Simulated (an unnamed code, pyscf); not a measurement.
`[SH2]` + `[SiH3]` [doublet] -> `[SH]` [doublet] + `[SiH4]`, a hydrogen abstraction on the doublet surface: H–S broken, H–Si formed. PySCF, gas phase, ωB97X-D3(BJ)/def2-SVP geometries. Wave-function energies: unnamed code, frozen core, RHF or UHF references. In kJ/mol, from the separated reactants.

Cost: rough CPU time of the saddle's run relative to CCSD(T)/cc-pV(D+d)Z, from one job on a shared machine, with the HF step and its search for lower states.

| level | barrier | reaction energy | cost |
|---|---|---|---|
| M06-2X/def2-TZVP | 19.41 | +2.00 | – |
| B3LYP-D3(BJ)/def2-TZVP | 1.30 | -6.62 | – |
| CCSD(T)/cc-pV(D+d)Z | 31.70 | -10.95 | 1 |
| CCSDT(Q)/cc-pV(D+d)Z | … | … | 58 |
| CCSD(T)/cc-pV(T+d)Z | 24.38 | -6.28 | 6 |
| CCSD(T)/cc-pV(Q+d)Z | … | -4.08 | – |

Task: What belongs in the gaps?

Result: 
- CCSDT(Q)/cc-pV(D+d)Z, barrier: 30.85
- CCSDT(Q)/cc-pV(D+d)Z, reaction energy: -10.65
- CCSD(T)/cc-pV(Q+d)Z, barrier: 21.72

In cc-pV(D+d)Z, going from CCSD(T) to CCSDT(Q) shifts the barrier by -0.85 and the reaction energy by +0.30 kJ/mol. With HF in the quadruple-zeta basis and the correlation energy extrapolated as X⁻³ from X = 3, 4, CCSD(T) gives 19.87 and -2.31; adding the double-zeta shift gives ΔE‡ = 19.02 and ΔE = -2.00 kJ/mol, without core correlation, relativity or geometry relaxation at these levels. One saddle was located; it need not be the lowest between these sides. The angle at the transferred H is 166°. Left out: the spin-orbit lowering of SH.
